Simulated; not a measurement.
Job for the program: R-wB97M-V/def2-TZVPPD on C2H4 (SMILES C=C) with ghost functions, monomers drawn apart or pushed together. Files ending in .json are basis or fitting sets from the Basis Set Exchange.

Input:
```yaml
crystal:
  periodic: [false, false, false]
  atoms:
    - {symbol: C, position_ang: [-0.59843565, -0.09265139, -0.06241815]}
    - {symbol: C, position_ang: [0.72115646, 0.00542229, 0.00956969]}
    - {symbol: H, position_ang: [-1.22991201, 0.78381028, -0.14477628]}
    - {symbol: H, position_ang: [-1.09910985, -1.05316677, -0.04231906]}
    - {symbol: H, position_ang: [1.35262203, -0.87117569, 0.09082696]}
    - {symbol: H, position_ang: [1.22190329, 0.96588439, -0.01056249]}
basis:
  gaussian:
    orbitals: def2-TZVPPD.json
    ghost_atoms:
      - {symbol: O, position_ang: [-0.07496153, -1.08417038, 2.96827868]}
      - {symbol: C, position_ang: [-0.10383258, 0.07385556, 2.91311590]}
      - {symbol: O, position_ang: [-0.13390238, 1.23261442, 2.87858367]}
hamiltonian:
  xc: {name: wB97M-V}
scf: {lower_state_search: off}
```

The head of its log:

```
WARN dft: RAYON_NUM_THREADS=1 ignored (pool sized by the plan → 1); use --threads N
Functional definition: wB97M-V
these checks for a lower state are left out or cut short: stability, starts, cluster_reference, orbital_swaps, neighbouring_geometries, increment
integrals: 0.21 GiB planned
1104 factors; their error is unknown
integrals: 0.25 GiB planned
346 factors; integrals over basis functions are off by at most 3.6e-5 eV
mean field: 1.74 GiB planned
mean field evaluation 1: about -2135.3592 eV, gradient 3.4e1 eV
mean field evaluation 2: about -2136.7635 eV, gradient 2.3e1 eV
```

Question: Give the final energy of this run.

Answer: -78.5684 hartree.
